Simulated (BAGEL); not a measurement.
**CH2BN (BH2(CN)): HF/ANO-RCC-MB (DC, density fitting with svp-jkfit)**

What is the energy change on altering one bond length of CH2BN (BH2(CN)) at HF/ANO-RCC-MB (DC, density fitting with svp-jkfit)? 

The results are computed with BAGEL 1.2.2.

5 further runs of the same task are left out: 1 that didn't finish, 4 set aside as unsound or not needed.

## Step 1: The molecule

CH2BN: 5 atoms, total charge 0, spin state singlet. As SMILES, `[H]B([H])C#N`. Geometry: relaxed at GFN2-xTB.

Bond lengths: B1–C4 1.511 Å, C4–N5 1.149 Å, B1–H2 1.166 Å, B1–H3 1.166 Å. Angles: B1–C4–N5 180.0°, H2–B1–C4 118.9°, H3–B1–C4 118.9°, H2–B1–H3 122.2°.

## Step 2: The energy at HF/ANO-RCC-MB (DC, density fitting with svp-jkfit)

File input.json:

```json
{ "bagel" : [

{
  "title" : "molecule",
  "basis" : "ano-rcc-mb.json",
  "df_basis" : "svp-jkfit",
  "angstrom" : true,
  "finite_nucleus" : true,
  "geometry" : [
    { "atom" : "B", "xyz" : [       0.303740,       0.527560,       0.008500 ] },
    { "atom" : "H", "xyz" : [       1.468860,       0.505990,       0.058320 ] },
    { "atom" : "H", "xyz" : [      -0.298270,       1.526000,      -0.026970 ] },
    { "atom" : "C", "xyz" : [      -0.450670,      -0.781610,      -0.012050 ] },
    { "atom" : "N", "xyz" : [      -1.023660,      -1.777940,      -0.027800 ] }
  ]
},

{ "title" : "hf" },

{ "title" : "dhf", "gaunt" : false, "breit" : false, "maxiter" : 100 }

]}
```

The basis set ANO-RCC-MB is read from a file made from the Basis Set Exchange's data (not shown).

The run is started by

```bash
BAGEL_NUM_THREADS=1 BAGEL input.json > input.out
```

The program printed:

```text
* using 1 threads per process

  ===============================================================
  ===============================================================

  *** Geometry ***

  { "atom" : "B", "xyz" : [      0.573985,      0.996944,      0.016063 ] },
  { "atom" : "H", "xyz" : [      2.775743,      0.956183,      0.110209 ] },
  { "atom" : "H", "xyz" : [     -0.563649,      2.883722,     -0.050966 ] },
  { "atom" : "C", "xyz" : [     -0.851643,     -1.477029,     -0.022771 ] },
  { "atom" : "N", "xyz" : [     -1.934437,     -3.359820,     -0.052534 ] },

  Number of auxiliary basis functions:      263

  Since a DF basis is specified, we compute 2- and 3-index integrals:
    o Being stored without compression. Storage requirement is 0.001 GB

  Number of basis functions:       17
  Number of electrons      :       20

    * METHOD: MOLECULE                             0.05

  *** RHF ***

  === Nuclear Repulsion ===
    46.5350063201

      * DIIS with orbital gradients will be used.

  === RHF iteration (ano-rcc-mb.json) ===
      0       -117.90619169          0.02903903           0.00
      1       -117.93714069          0.02414241           0.00
      2       -117.97338926          0.00227338           0.00
      3       -117.97430079          0.00048537           0.00
      4       -117.97434721          0.00024155           0.00
      5       -117.97436384          0.00008744           0.00
      6       -117.97436634          0.00000764           0.00
      7       -117.97436636          0.00000153           0.00
      8       -117.97436636          0.00000071           0.00
      9       -117.97436636          0.00000022           0.00
     10       -117.97436636          0.00000003           0.00
     11       -117.97436636          0.00000001           0.00
    * SCF iteration converged.

    * Permanent dipole moment:
           (   -0.409463,    -0.711372,    -0.011561) a.u.

    * METHOD: HF                                   0.06

  *** Geometry (Relativistic) ***

  *** Dirac HF ***

  === Nuclear Repulsion ===
    46.5350063201

      * DIIS with orbital gradients will be used.

  === Dirac RHF iteration (ano-rcc-mb.json, RKB) ===
imaginary part of energy is nonzero!! Perhaps Fock is not Hermite for some reasons -1.50698025e-12
      0       -118.03086738          0.00009642           0.15
      1       -118.03086666          0.00000465           0.15
      2       -118.03086674          0.00000339           0.15
imaginary part of energy is nonzero!! Perhaps Fock is not Hermite for some reasons -1.715164577e-12
      3       -118.03086677          0.00000180           0.15
      4       -118.03086680          0.00000060           0.15
      5       -118.03086681          0.00000028           0.15
      6       -118.03086681          0.00000010           0.15
      7       -118.03086681          0.00000003           0.15
imaginary part of energy is nonzero!! Perhaps Fock is not Hermite for some reasons 1.298165893e-12
      8       -118.03086681          0.00000001           0.15
      9       -118.03086681          0.00000001           0.15
    * SCF iteration converged.

    * Permanent dipole moment: Dirac Hartree-Fock
           (   -0.410362,    -0.712931,    -0.011585) a.u.

    * METHOD: DHF                                  2.05

  ===============================================================
```

It took 2.3 s on 1 thread of Arm Neoverse V2, shared host.

## Step 3: The distorted shape, same level

File hf.json:

```json
{ "bagel" : [

{
  "title" : "molecule",
  "basis" : "ano-rcc-mb.json",
  "df_basis" : "svp-jkfit",
  "angstrom" : true,
  "finite_nucleus" : true,
  "geometry" : [
    { "atom" : "B", "xyz" : [   -0.278844,    0.538345,   -0.016411 ] },
    { "atom" : "H", "xyz" : [    1.468860,    0.505990,    0.058320 ] },
    { "atom" : "H", "xyz" : [   -0.880854,    1.536785,   -0.051881 ] },
    { "atom" : "C", "xyz" : [   -1.033254,   -0.770825,   -0.036961 ] },
    { "atom" : "N", "xyz" : [   -1.606244,   -1.767155,   -0.052711 ] }
  ]
},
{
  "title" : "hf"
},
{
  "title" : "dhf",
  "gaunt" : false,
  "breit" : false,
  "maxiter" : 100
}

]}
```

The basis set ANO-RCC-MB is read from a file made from the Basis Set Exchange's data (not shown).

The run is started by

```bash
BAGEL_NUM_THREADS=1 BAGEL hf.json > hf.out
```

The program printed:

```text
* using 1 threads per process

  ===============================================================
  ===============================================================

  *** Geometry ***

  { "atom" : "B", "xyz" : [     -0.526939,      1.017325,     -0.031012 ] },
  { "atom" : "H", "xyz" : [      2.775743,      0.956183,      0.110209 ] },
  { "atom" : "H", "xyz" : [     -1.664573,      2.904103,     -0.098041 ] },
  { "atom" : "C", "xyz" : [     -1.952567,     -1.456648,     -0.069846 ] },
  { "atom" : "N", "xyz" : [     -3.035361,     -3.339439,     -0.099609 ] },

  Number of auxiliary basis functions:      263

  Since a DF basis is specified, we compute 2- and 3-index integrals:
    o Being stored without compression. Storage requirement is 0.001 GB

  Number of basis functions:       17
  Number of electrons      :       20

    * METHOD: MOLECULE                             0.06

  *** RHF ***

  === Nuclear Repulsion ===
    45.3552790944

      * DIIS with orbital gradients will be used.

  === RHF iteration (ano-rcc-mb.json) ===
      0       -117.83647379          0.03103183           0.00
      1       -117.87425957          0.02543150           0.00
      2       -117.91434048          0.00273826           0.00
      3       -117.91546902          0.00053406           0.00
      4       -117.91552495          0.00027661           0.00
      5       -117.91554632          0.00009853           0.00
      6       -117.91554927          0.00003261           0.00
      7       -117.91554957          0.00000433           0.00
      8       -117.91554958          0.00000267           0.00
      9       -117.91554958          0.00000058           0.00
     10       -117.91554958          0.00000015           0.00
     11       -117.91554958          0.00000003           0.00
     12       -117.91554958          0.00000001           0.00
     13       -117.91554958          0.00000000           0.00
    * SCF iteration converged.

    * Permanent dipole moment:
           (   -0.527345,    -0.726762,    -0.016414) a.u.

    * METHOD: HF                                   0.06

  *** Geometry (Relativistic) ***

  *** Dirac HF ***

  === Nuclear Repulsion ===
    45.3552790944

      * DIIS with orbital gradients will be used.

  === Dirac RHF iteration (ano-rcc-mb.json, RKB) ===
imaginary part of energy is nonzero!! Perhaps Fock is not Hermite for some reasons 1.165043919e-12
      0       -117.97203716          0.00009642           0.14
      1       -117.97203644          0.00000467           0.14
      2       -117.97203652          0.00000342           0.14
      3       -117.97203655          0.00000181           0.15
      4       -117.97203659          0.00000062           0.15
imaginary part of energy is nonzero!! Perhaps Fock is not Hermite for some reasons 2.086613434e-12
      5       -117.97203659          0.00000029           0.15
      6       -117.97203659          0.00000010           0.15
imaginary part of energy is nonzero!! Perhaps Fock is not Hermite for some reasons -1.077494973e-12
      7       -117.97203659          0.00000003           0.15
      8       -117.97203659          0.00000001           0.15
imaginary part of energy is nonzero!! Perhaps Fock is not Hermite for some reasons -1.949725971e-12
      9       -117.97203659          0.00000001           0.15
    * SCF iteration converged.

    * Permanent dipole moment: Dirac Hartree-Fock
           (   -0.528566,    -0.728361,    -0.016451) a.u.

    * METHOD: DHF                                  2.05

  ===============================================================
```

Wall time 2.3 s (1 thread of Arm Neoverse V2, shared host).

## Step 4: What came out

Level: HF/ANO-RCC-MB (DC, density fitting with svp-jkfit).

| quantity | value |
| --- | --- |
| first shape: total energy | -118.03087 Eh |
| first shape: dipole moment | 2.09 D |
| distorted shape: total energy | -117.97204 Eh |
| distorted shape: dipole moment | 2.29 D |
| energy change with the B1–H2 bond stretched from 1.166 to 1.750 Å | 1.601 eV |

With the B1–H2 bond stretched from 1.166 to 1.750 Å the energy rises by 1.60 eV (37 kcal/mol). The first shape isn't relaxed at this level, so the change isn't measured from a minimum. The minimal basis adds a large error of its own.
